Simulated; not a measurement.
Program: an electronic-structure code.

input.yaml

```yaml
crystal:
  periodic: [false, false, false]
  atoms:
    - { symbol: Al, position_ang: [-0.14863, -0.011166, -0.060521] }
    - { symbol: C, position_ang: [-0.122676, 0.113285, 1.914503] }
    - { symbol: H, position_ang: [-1.180637, 0.015738, 2.257552] }
    - { symbol: H, position_ang: [0.358637, -0.820022, 2.293424] }
    - { symbol: C, position_ang: [0.538402, 1.358843, 2.551154] }
    - { symbol: H, position_ang: [0.499302, 1.337564, 3.661438] }
    - { symbol: H, position_ang: [1.60756, 1.44851, 2.265298] }
    - { symbol: H, position_ang: [0.043859, 2.298408, 2.226289] }
    - { symbol: H, position_ang: [0.484218, 1.138964, -0.977755] }
    - { symbol: H, position_ang: [0.00137, 0.088834, -0.060521] }
basis:
  gaussian: { orbitals: def2-SVP }
hamiltonian:
  xc: blyp
  dispersion: d4
md:
  timestep: 0.5
  n_steps: 25
  ensemble: nvt_nose_hoover
  temperature: 1500.0
  initial_velocities: maxwell_boltzmann
  seed: 362895
```

Run as:

```bash
$ dft run input.yaml --threads 1 --pin off --max-ram 2048MiB --backend cpu --events-out ev --progress --plain --runs-dir out
```

What happens when this is run, and what is wrong with the input?

The last atom was typed 0.18 Å from the first. The program accepted the input, but its numbers aren't properties of this system. The run went to its last step.

```
md step     0: t =     0.00 fs  T =  1500.0 K  F+E_penalty+E_count = -8354.05752926 eV  E_kin = 1.551120 eV  conserved = -8352.50640928 eV  (36 SCF iters)
[... lines left out ...]
Total energy: -8771.20984644 eV, -322.3360165171 hartree
Atom 0 at    -1.731518    -1.047449    -0.074996 Å, force     1.140127     0.908951     0.381935 eV/Å
Atom 1 at    -0.148441     0.076972     2.005185 Å, force     0.214525    -0.556349     0.554025 eV/Å
Atom 2 at    -1.115595     0.034001     2.521556 Å, force    -0.800453    -0.253897    -0.183092 eV/Å
Atom 3 at     0.431433    -0.838027     2.331558 Å, force    -0.255848     0.334428    -0.687679 eV/Å
Atom 4 at     0.521721     1.346418     2.498732 Å, force     0.247387    -0.027769    -0.277254 eV/Å
Atom 5 at     0.435975     1.305727     3.615200 Å, force     0.096587     0.184675    -0.026093 eV/Å
Atom 6 at     1.608093     1.407616     2.268832 Å, force    -0.160907     0.013795    -0.129818 eV/Å
Atom 7 at     0.027769     2.288557     2.176385 Å, force     0.018599    -0.121769    -0.048677 eV/Å
Atom 8 at     0.411948     0.923548    -1.194381 Å, force    -0.499963    -0.482039     0.416650 eV/Å
Atom 9 at    42.890253    28.705908    -0.121861 Å, force    -0.000055    -0.000025     0.000003 eV/Å
Dipole moment:    -5.796677    -3.923403     0.385518 e Å
```

The BLYP-D4/def2-SVP dynamics run behind this (10 atoms in its input) needed 66 s (wall time) on one thread of Arm Neoverse V2, with a peak memory of 0.13 GiB. The host was shared, and the program was a development build.
